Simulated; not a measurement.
Reaction: C3H6 (prop-1-ene, SMILES C=CC) → C3H5 (SMILES [CH2]C=C, doublet) + H (doublet) (the C-H bond breaks)
Each species at its own B3LYP-D3(BJ)/def2-TZVP minimum.

Total energies in hartree. Open shells are spin-unrestricted; no spin-orbit coupling. Correlated methods leave the cores frozen. No relativity. Where a partner has so few electrons that a lower coupled-cluster level is exact, that level stands in. The UHF reference of C3H5 ([CH2]C=C, doublet) is spin-contaminated (<S^2> up to 0.20 over the pure value in the sets run).

```tsv
species	HF/cc-pVTZ	CCSD(T)/cc-pVTZ	HF/cc-pVQZ	CCSD(T)/cc-pVQZ	CCSD(T)/cc-pVDZ	CCSDT(Q)/cc-pVDZ
1: C3H6 (prop-1-ene, SMILES C=CC)	-117.11649	-117.68229	-117.12419	-117.71699	-117.55627	-117.55799
2: C3H5 (SMILES [CH2]C=C, doublet)	-116.51146	-117.03223	-116.51898	-117.06590	-116.91163	-116.91406
3: H (doublet)	-0.49981	-0.49981	-0.49995	-0.49995	-0.49928	-0.49928
```

Work out the bond dissociation energy (enthalpy at 298 K, B3LYP-D3(BJ) rigid-rotor harmonic-oscillator terms) in kJ/mol: take Hartree-Fock from cc-pVQZ, extrapolate the CCSD(T) correlation energy as X^-3 (X = 3, 4), and add CCSDT(Q) - CCSD(T) in cc-pVDZ. The further terms named in the bracket sum to -0.01133 hartree. 1 hartree = 2625.5 kJ/mol.


Species 1: correlation (64·(-0.59280) - 27·(-0.56580))/37 = -0.61250; step -0.00172; E1 = -117.12419 + (-0.61250) + (-0.00172) = -117.73841
Species 2: correlation (64·(-0.54692) - 27·(-0.52077))/37 = -0.56600; step -0.00243; E2 = -116.51898 + (-0.56600) + (-0.00243) = -117.08741
Species 3: correlation (64·(0.00000) - 27·(0.00000))/37 = 0.00000; step +0.00000; E3 = -0.49995 + (0.00000) + (+0.00000) = -0.49995
-1·E1 +1·E2 +1·E3 -0.01133 = 0.13972 hartree = 366.8 kJ/mol.
